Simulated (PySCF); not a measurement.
Estimate the missing entries of this data sheet.

Species: C5H13N.
InChI=1S/C5H13N/c1-3-4-5-6-2/h6H,3-5H2,1-2H3

Conformer (atom-mapped SMILES and torsion angles): `[CH3:1][CH2:2][CH2:3][CH2:4][NH:5][CH3:6]`: C1–C2–C3–C4 179°, C2–C3–C4–N5 177°, C3–C4–N5–C6 180°.

| property | level | value |
| --- | --- | --- |
| rotational constants A, B, C | PBE0-D3(BJ)/def2-SVP | 15.812, 1.182, 1.142 GHz |
| dipole moment | B3LYP/def2-SVPD | 0.86 D |
| HOMO energy | B3LYP/def2-SVPD | -6.14 eV |
| LUMO energy | B3LYP/def2-SVPD | 0.51 eV |
| lowest singlet excitation | TDDFT B3LYP/def2-SVPD | 5.66 eV (219 nm, f = 0.004) |
| strongest line among the 10 lowest singlet transitions | TDDFT B3LYP/def2-SVPD | S5 at 7.02 eV (177 nm, f = 0.047) |
| lowest triplet excitation (Tamm–Dancoff) | TDA B3LYP/def2-SVPD | ? |
| static isotropic polarisability | B3LYP/def2-SVPD | 75.1 au |
| vertical ionisation energy | ΔSCF B3LYP/def2-SVPD | 8.60 eV |
| electronic spatial extent ⟨r²⟩ about the centre of nuclear charge | B3LYP/def2-SVPD | ? |
| 13C chemical shifts (computed TMS as zero) by class | GIAO PBE0/pcSseg-1 | 56.1 (1 C), 38.5 (1 C), 36.9 (1 C), 24.0 (1 C), 16.6 (1 C) ppm |
| 1H chemical shifts (computed TMS as zero) by class | GIAO PBE0/pcSseg-1 | 2.45 (3 H), 2.29 (2 H), 1.24 (2 H), 1.18 (2 H), 1.01 (3 H), -0.69 (1 H) ppm |
| isotropic shieldings of nuclei other than C and H, by class | GIAO PBE0/pcSseg-1 | 219 (1 N) ppm |
| largest of the computed one-bond spin–spin couplings (means over like bonds) | B3LYP/pcJ-1, spin–dipole term left out for some pairs | ? |
| core binding energies | ΔSCF SCAN, pcX-2 on the ionised atom, pcseg-1 elsewhere, spin-free X2C | C1s 290.3, C1s 290.5, C1s 290.5, C1s 291.1, C1s 291.3, N1s 404.6 eV |

Electronic properties: PySCF, gas phase, density fitting. NMR classes are plain means over equivalent atoms (diastereotopic ones count apart unless rotation or inversion swaps them), as if these changed places fast; in this geometry the members of some classes differ.

Task: Give the largest of the computed one-bond spin–spin couplings (means over like bonds).

Result: 13C–1H +137.0 (×3), 13C–1H +134.1 (×2), 13C–1H +131.5 (×3), 13C–1H +129.9 (×2), 13C–1H +129.3 (×2), 15N–1H -69.7, 13C–13C +39.4, 13C–13C +37.5 Hz.

Task: Give the lowest triplet excitation (Tamm–Dancoff).

Result: 5.47 eV.

Task: What is the electronic spatial extent ⟨r²⟩ about the centre of nuclear charge?

Result: 1085 bohr².

The 10 singlets span 5.66 to 8.32 eV, and their oscillator strengths add up to 0.18. No computed singlet falls in the visible range (750 to 380 nm, 1.65 to 3.26 eV); S1 lies 2.40 eV above its blue end. The ΔSCF ionisation energy exceeds −ε(HOMO) by 2.46 eV with B3LYP. In atomic units the dipole is 0.34 e·bohr (1 au = 2.5417 D). The polarisability is 11.13 Å³ as a volume (1 au = 0.148185 Å³), or 1.50 au for each of the 50 electrons.

For the geometry optimisation (PBE0-D3(BJ)/def2-SVP), on an Arm Neoverse V1 with one thread, on a shared host, this took 68 s of wall time and 0.64 GiB of memory at its peak.

One conformer stands for the species.
